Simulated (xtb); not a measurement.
xtb input (GFN1-xTB):

```bash
xtb mol.xyz --gfn 1 --sp --chrg 1 --uhf 0
```
mol.xyz:
```
9

C     -0.90662125     0.03356361     0.01032845
O     -0.65976389    -1.22345915     0.01905495
O      0.01796517     0.87372362    -0.00828984
H     -1.92429970     0.42273406     0.01867193
C      1.44997031     0.46407951    -0.02130595
H      1.98517887     1.40495353    -0.03628633
H      1.64490934    -0.10607014     0.88265114
H      1.62376902    -0.12272839    -0.91889202
H     -1.45526222    -1.78686349     0.03359938
```

End of the output:

```
         :::::::::::::::::::::::::::::::::::::::::::::::::::::
         ::                     SUMMARY                     ::
         :::::::::::::::::::::::::::::::::::::::::::::::::::::
         :: total energy             -15.823779556165 Eh    ::
         :: gradient norm              0.034159812276 Eh/a0 ::
         :: HOMO-LUMO gap              4.795562110061 eV    ::
         ::.................................................::
         :: SCC energy               -15.962111506022 Eh    ::
         :: -> electrostatic           0.177632301945 Eh    ::
         :: repulsion energy           0.140251984715 Eh    ::
         :: dispersion energy         -0.001920034858 Eh    ::
         :: halogen bond corr.         0.000000000000 Eh    ::
         :: add. restraining           0.000000000000 Eh    ::
         :: total charge               1.000000000000 e     ::
         :::::::::::::::::::::::::::::::::::::::::::::::::::::

           -------------------------------------------------
          |                Property Printout                |
           -------------------------------------------------

    * Orbital Energies and Occupations

         #    Occupation            Energy/Eh            Energy/eV
      -------------------------------------------------------------
         1        2.0000           -1.1090314             -30.1783
         2        2.0000           -1.1009000             -29.9570
         3        2.0000           -0.9824510             -26.7339
         4        2.0000           -0.9540718             -25.9616
         5        2.0000           -0.9153300             -24.9074
         6        2.0000           -0.9140121             -24.8715
         7        2.0000           -0.8547293             -23.2584
         8        2.0000           -0.8310662             -22.6145
         9        2.0000           -0.8267967             -22.4983
        10        2.0000           -0.7809171             -21.2498
        11        2.0000           -0.7300481             -19.8656
        12        2.0000           -0.7280562             -19.8114 (HOMO)
        13                         -0.5518225             -15.0159 (LUMO)
        14                         -0.3819518             -10.3934
        15                         -0.3512181              -9.5571
Note: The following floating-point exceptions are signalling: IEEE_DENORMAL
normal termination of xtb
        16                         -0.3372134              -9.1760
        17                         -0.2722505              -7.4083
        18                         -0.2641338              -7.1874
        19                         -0.2597319              -7.0677
        20                         -0.0312600              -0.8506
        21                          0.0339270               0.9232
        22                          0.0743061               2.0220
        23                          0.0781956               2.1278
       ...                                ...                  ...
        26                          0.2771592               7.5419
      -------------------------------------------------------------
                  HL-Gap            0.1762337 Eh            4.7956 eV
             Fermi-level           -0.6399393 Eh          -17.4136 eV

  Mulliken/CM5 charges         n(s)   n(p)   n(d)
     1C     0.60984  0.61733   0.980  2.410  0.000
     2O    -0.39986 -0.60768   1.673  4.727  0.000
     3O    -0.27520 -0.37217   1.663  4.613  0.000
     4H     0.14282  0.21432   0.857  0.000  0.000
     5C     0.16372  0.03760   1.015  2.821  0.000
     6H     0.11119  0.17190   0.889  0.000  0.000
     7H     0.09922  0.16057   0.901  0.000  0.000
     8H     0.09922  0.16057   0.901  0.000  0.000
     9H     0.44905  0.61757   0.551  0.000  0.000

Wiberg/Mayer (AO) data.
largest (>0.10) Wiberg bond orders for each atom

 ---------------------------------------------------------------------------
     #   Z sym  total        # sym  WBO       # sym  WBO       # sym  WBO
 ---------------------------------------------------------------------------
     1   6 C    3.764 --     3 O    1.465     2 O    1.316     4 H    0.924
     2   8 O    2.260 --     1 C    1.316     9 H    0.787     3 O    0.122
     3   8 O    2.410 --     1 C    1.465     5 C    0.796     2 O    0.122
     4   1 H    0.982 --     1 C    0.924
     5   6 C    3.770 --     6 H    0.980     8 H    0.970     7 H    0.970
                             3 O    0.796
     6   1 H    0.994 --     5 C    0.980
     7   1 H    0.991 --     5 C    0.970
     8   1 H    0.991 --     5 C    0.970
     9   1 H    0.806 --     2 O    0.787
 ---------------------------------------------------------------------------

Topologies differ in total number of bonds
Writing topology from bond orders to xtbtopo.mol

 dipole moment from electron density (au)
     X       Y       Z
  -1.2272  -0.6429   0.0203  total (Debye):    3.522

           -------------------------------------------------
          | TOTAL ENERGY              -15.823779556165 Eh   |
          | GRADIENT NORM               0.034159812276 Eh/α |
          | HOMO-LUMO GAP               4.795562110061 eV   |
           -------------------------------------------------

------------------------------------------------------------------------
------------------------------------------------------------------------
 total:
 SCF:
```
